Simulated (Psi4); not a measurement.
# H2O3 (SMILES OOO): PBE0/cc-pVTZ

Aim: the vertical ionisation energy of H2O3 at PBE0/cc-pVTZ, from 2 runs. 

The results are computed with Psi4 1.11.

1 further run of the same task is left out (set aside as unsound or not needed).

## 1. The system as given

H2O3: 5 atoms, total charge 0, spin state singlet. SMILES: `OOO`. The coordinates come from a PBE0-D4/def2-TZVP relaxation. This is a higher conformer, about 11 kJ/mol above the lowest found by a separate search.

Bond lengths: O1–O2 1.403 Å, O2–O3 1.403 Å, O1–H4 0.968 Å, O3–H5 0.968 Å. Angles: O1–O2–O3 108.0°, O2–O1–H4 102.8°, O2–O3–H5 102.8°.

## 2. Energy and forces at PBE0/cc-pVTZ

Contents of h2o3.xyz:

```xyz
5
H2O3
O     -0.968320    -0.699970    -0.146130
O     -0.133650    -0.043580     0.770240
O      1.173090    -0.066850     0.261080
H     -1.310410     0.028200    -0.685190
H      1.239280     0.782200    -0.199990
```

Contents of calc.py:

```python
import psi4

psi4.set_memory(1600000000)
psi4.set_num_threads(1)
psi4.core.set_output_file('run.log', False)

with open('h2o3.xyz') as f:
    atoms = ''.join(f.readlines()[2:])
molecule = psi4.geometry('0 1\n' + atoms + 'symmetry c1')

psi4.set_options({
    'basis': 'cc-pVTZ',
    'reference': 'rks',
    'puream': True,
    'e_convergence': 1e-09,
    'd_convergence': 1e-08,
    'scf_type': 'pk',
    'dft_radial_points': 99,
    'dft_spherical_points': 590,
})

e, wfn = psi4.gradient("pbe0", return_wfn=True)
psi4.oeprop(wfn, "WIBERG_LOWDIN_INDICES", "MAYER_INDICES", "DIPOLE")
print('gradient / Eh bohr^-1')
print(e.np.round(6))
print(f'energy = {wfn.energy():.10f} Eh')
```

The run is started by

```sh
$ python calc.py
```

run.log:

```text
[...]
  Running in c1 symmetry.
[...]
  Nuclear repulsion =   79.855181660351974
[...]
  Multiplicity = 1
[...]
  Nalpha       = 13
  Nbeta        = 13
[...]
    Number of basis functions: 118
[...]
   @RKS iter   1:  -226.42913343955320   -4.40033e-01   4.94707e-03 ADIIS/DIIS
[...]
   @RKS iter  11:  -226.54147971756416   -7.02016e-12   2.40737e-09 DIIS
[...]
    Orbital Energies [Eh]
    ---------------------
    Doubly Occupied:
       1A    -19.334171     2A    -19.278298     3A    -19.278292
       4A     -1.231412     5A     -1.068608     6A     -0.865602
       7A     -0.591286     8A     -0.560993     9A     -0.496691
      10A     -0.453041    11A     -0.344385    12A     -0.336942
      13A     -0.311899
[...]
  @RKS Final Energy:  -226.54147971756416
   => Energetics <=
    Nuclear Repulsion Energy =             79.8551816603519740
    One-Electron Energy =                -470.3431695297545048
    Two-Electron Energy =                 183.7866229207014896
    DFT Exchange-Correlation Energy =     -19.8401147688630992
    Empirical Dispersion Energy =           0.0000000000000000
    VV10 Nonlocal Energy =                  0.0000000000000000
    Total Energy =                       -226.5414797175641581
[...]
  -Total Gradient:
     Atom            X                  Y                   Z
    ------   -----------------  -----------------  -----------------
       1        0.001688947928    -0.000498254471     0.002049594753
       2        0.000499183118    -0.001003823209    -0.001096353788
       3       -0.001742602965    -0.001521858021     0.001393020768
       4       -0.001018392426     0.001272194042    -0.001323603556
       5        0.000573158152     0.001749799640    -0.001021179638
[...]
 Multipole Moments:
 ------------------------------------------------------------------------------------
     Multipole            Electronic (a.u.)      Nuclear  (a.u.)        Total (a.u.)
 ------------------------------------------------------------------------------------
 L = 1.  Multiply by 2.5417464519 to convert [e a0] to [Debye]
 Dipole X            :         -0.0477398           -0.1066163           -0.1543561
 Dipole Y            :         -0.2168408            1.2147721            0.9979313
 Dipole Z            :          0.5876632           -1.3268717           -0.7392084
 Magnitude           :                                                    1.2514479
[...]
```

On the terminal:

```text
gradient / Eh bohr^-1
[[ 0.001689 -0.000498  0.00205 ]
 [ 0.000499 -0.001004 -0.001096]
 [-0.001743 -0.001522  0.001393]
 [-0.001018  0.001272 -0.001324]
 [ 0.000573  0.00175  -0.001021]]
energy = -226.5414797176 Eh
```

It took 43 s on 1 thread of AMD EPYC 7R43 (Zen 3), shared host; peak memory 0.71 GiB.

## 3. The doublet cation

Contents of input.json:

```json
{
 "schema_name": "qcschema_input",
 "schema_version": 1,
 "molecule": {
  "schema_name": "qcschema_molecule",
  "schema_version": 2,
  "symbols": ["O", "O", "O", "H", "H"],
  "geometry": [-1.8298596, -1.3227516, -0.27614568, -0.2525619, -0.08235426, 1.45554265, 2.21681882, -0.12632819, 0.4933697, -2.47631601, 0.05329028, -1.29482144, 2.34189979, 1.47814377, -0.37792633],
  "molecular_charge": 1,
  "molecular_multiplicity": 2,
  "fix_symmetry": "c1"
 },
 "driver": "gradient",
 "model": {
  "method": "pbe0",
  "basis": "cc-pVTZ"
 },
 "keywords": {
  "reference": "uks",
  "puream": true,
  "e_convergence": 1e-09,
  "d_convergence": 1e-08,
  "scf_type": "pk",
  "dft_radial_points": 99,
  "dft_spherical_points": 590,
  "maxiter": 100,
  "scf_properties": ["MULLIKEN_CHARGES", "LOWDIN_CHARGES", "WIBERG_LOWDIN_INDICES"]
 }
}
```

The run is started by

```sh
$ psi4 --qcschema input.json -n 1 --memory 1600MB
```

stdout (excerpt; [...] marks lines left out):

```text
[...]
  Running in c1 symmetry.
[...]
  Nuclear repulsion =   79.855181649883264
[...]
  Multiplicity = 2
[...]
  Nalpha       = 13
  Nbeta        = 12
[...]
    Number of basis functions: 118
[...]
   @UKS iter   1:  -225.93299969914244    5.61008e-02   6.28135e-03 ADIIS/DIIS
[...]
   @UKS iter  16:  -226.12006605962372   -2.10889e-11   9.19567e-09 DIIS
[...]
   @S^2 Observed:                7.543725817E-01
[...]
  @UKS Final Energy:  -226.12006605962372
   => Energetics <=
    Nuclear Repulsion Energy =             79.8551816498832636
    One-Electron Energy =                -461.1027042932097402
    Two-Electron Energy =                 174.6403140474154725
    DFT Exchange-Correlation Energy =     -19.5128574637127237
    Empirical Dispersion Energy =           0.0000000000000000
    VV10 Nonlocal Energy =                  0.0000000000000000
    Total Energy =                       -226.1200660596237242
[...]
 Multipole Moments:
 ------------------------------------------------------------------------------------
     Multipole            Electronic (a.u.)      Nuclear  (a.u.)        Total (a.u.)
 ------------------------------------------------------------------------------------
 L = 1.  Multiply by 2.5417464519 to convert [e a0] to [Debye]
 Dipole X            :         -0.0957003           -0.1066163           -0.2023167
 Dipole Y            :         -0.0327960            1.2147721            1.1819761
 Dipole Z            :          0.5539781           -1.3268717           -0.7728936
 Magnitude           :                                                    1.4266618
[...]
  Mulliken Charges: (a.u.)
   Center  Symbol    Alpha    Beta     Spin     Total
       1     O     4.03111  3.92727  0.10384  0.04163
       2     O     4.20268  3.46390  0.73878  0.33342
       3     O     4.03113  3.92729  0.10384  0.04159
[...]
  -Total Gradient:
     Atom            X                  Y                   Z
    ------   -----------------  -----------------  -----------------
       1       -0.025017200003    -0.010230523622    -0.040778603783
       2       -0.017128105536     0.029304468728     0.044538654961
       3        0.038722594782     0.008604380323    -0.028596881415
       4        0.010867397076    -0.011128124363     0.014180041376
       5       -0.007444380903    -0.016552175971     0.010658256819
[...]
```

The result, in JSON:

```text
{
 "driver": "gradient",
 "model": {
  "method": "pbe0",
  "basis": "cc-pVTZ"
 },
 "success": true,
 "return_result": [-0.025017200003153675, -0.010230523621932885, -0.04077860378292961, -0.017128105535805037, 0.029304468727975444, 0.04453865496096973, 0.03872259478195447, 0.008604380322534133, -0.02859688141482515, 0.010867397075793747, -0.011128124363436492, 0.014180041376210845, -0.00744438090334517, -0.016552175971045274, 0.010658256819187695],
 "properties": {
  "calcinfo_nbasis": 118,
  "calcinfo_nmo": 118,
  "calcinfo_nalpha": 13,
  "calcinfo_nbeta": 12,
  "calcinfo_natom": 5,
  "nuclear_repulsion_energy": 79.85518164988326,
  "return_energy": -226.12006605962372,
  "return_gradient": [-0.025017200003153675, -0.010230523621932885, -0.04077860378292961, -0.017128105535805037, 0.029304468727975444, 0.04453865496096973, 0.03872259478195447, 0.008604380322534133, -0.02859688141482515, 0.010867397075793747, -0.011128124363436492, 0.014180041376210845, -0.00744438090334517, -0.016552175971045274, 0.010658256819187695],
  "scf_one_electron_energy": -461.10270429320974,
  "scf_two_electron_energy": 174.64031404741547,
  "scf_xc_energy": -19.512857463712724,
  "scf_dipole_moment": [-0.20231665530691662, 1.181976085863834, -0.7728935849706933],
  "scf_total_energy": -226.12006605962372,
  "scf_total_gradient": [-0.025017200003153675, -0.010230523621932885, -0.04077860378292961, -0.017128105535805037, 0.029304468727975444, 0.04453865496096973, 0.03872259478195447, 0.008604380322534133, -0.02859688141482515, 0.010867397075793747, -0.011128124363436492, 0.014180041376210845, -0.00744438090334517, -0.016552175971045274, 0.010658256819187695],
  "scf_iterations": 16
 }
}
```

Wall time 67 s (1 thread of AMD EPYC 7R43 (Zen 3), shared host); peak memory 0.71 GiB.

## 4. Summary of results

At PBE0/cc-pVTZ:

| quantity | value |
| --- | --- |
| singlet H2O3: total energy | -226.54148 Eh |
| singlet H2O3: dipole moment | 3.18 D |
| singlet H2O3: HOMO energy | -8.49 eV |
| singlet H2O3: LUMO energy | 0.46 eV |
| singlet H2O3: HOMO–LUMO gap | 8.94 eV |
| singlet H2O3: largest force on an atom | 0.139 eV/Å |
| doublet cation: total energy | -226.12007 Eh |
| doublet cation: HOMO energy (highest over α and β) | -17.93 eV |
| doublet cation: LUMO energy (lowest over α and β) | -14.41 eV |
| doublet cation: ⟨S²⟩ | 0.754 |
| doublet cation: largest force on an atom | 2.880 eV/Å |
| vertical ionisation energy (to the doublet cation) | 11.467 eV |

What this shows: The vertical ionisation energy comes to 11.47 eV (1106 kJ/mol). −ε(HOMO) before ionisation, 8.49 eV, is 2.98 eV below this ionisation energy.
